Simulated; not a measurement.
**Scan of [H···H···CN], doublet**

Starting geometry:

| atom | x (Å) | y (Å) | z (Å) |
| --- | --- | --- | --- |
| H | 0.0000 | 0.0000 | -1.5278 |
| H | 0.0000 | 0.0000 | -0.7828 |
| N | 0.0000 | 0.0000 | 1.7353 |
| C | 0.0000 | 0.0000 | 0.5752 |

From there H2 is moved from one fragment to the other while all else, the fragments' distance too, stays fixed; atoms are numbered as listed. Energies are in kJ/mol, counted from the starting geometry at the same level.

Basis cc-pVDZ. Only valence electrons are correlated (noble-gas cores frozen). R marks a restricted (for open shells ROHF) determinant, U an unrestricted one. Active spaces: valence = (11e, 10o) chosen from the atoms' valence shells.

Unrestricted rows (U) aren't spin-pure: their determinants' ⟨S²⟩ exceeds S(S+1) by up to 0.33, so they mix in states of higher spin, at the starting point too. Runs in a small pair space aren't shown, since their orbitals change along the scan.

Full CI isn't at hand for all of this; UCCSDT(Q) serves as the reference, and is uncertain by about the last step of the cluster series. The frozen core follows each run's orbitals, which can shift R against U totals by a few meV.

```csv
distance H1-H2 (Å),UCCSDT(Q),error UHF,error RCCSD,error RCCSDT(Q),error CASSCF (valence space),error MRCISD (valence space),error MRCISD+Q (valence space)
0.693,19.7,-3.3,0.1,0.1,-0.5,0.0,0.0
0.745,0.0,0.0,0.0,0.0,0.0,0.0,0.0
0.783,-11.0,1.3,-0.2,0.0,-0.1,-0.1,0.0
0.822,-20.7,1.6,-0.5,-0.1,-0.8,-0.2,0.0
0.860,-29.3,0.7,-1.0,-0.1,-1.9,-0.3,0.0
0.898,-37.0,-1.1,-1.5,-0.1,-3.4,-0.6,-0.1
0.936,-43.6,-3.7,-2.2,-0.1,-5.2,-0.9,-0.1
0.975,-48.7,-7.0,-2.8,-0.1,-7.2,-1.2,-0.2
1.013,-50.8,-10.4,-3.3,-0.1,-9.2,-1.6,-0.2
```

Errors are those of relative energies. In total energy the starting point itself misses UCCSDT(Q) by: UHF 841.6, RCCSD 41.8, RCCSDT(Q) 0.1, CASSCF (valence space) 448.7, MRCISD (valence space) 24.9, MRCISD+Q (valence space) 2.1 kJ/mol.

Spread of the error over the points with a reference, to 1.013 Å (largest less smallest): RCCSDT(Q) 0.1, MRCISD+Q (valence space) 0.3, MRCISD (valence space) 1.6, RCCSD 3.5, CASSCF (valence space) 9.2, UHF 12.0 kJ/mol.

Run times: 178 timed runs behind this (inputs of 4 atoms) needed 0.3 to 33 s of wall time each (median 1.8 s), on one thread of Intel Xeon Platinum 8488C. Among them: CCSD(T)/cc-pVDZ (18 runs), 1.1 to 7 s each; CCSDT(Q)/cc-pVDZ (18 runs), 21 to 33 s each. Launch command: `dft run in.yaml --threads 1 --pin off --events-out ev --progress --plain --max-ram 2393MiB`. Each time covers all that its run computed. The hosts were shared, so the times are rough. The program was a development build.
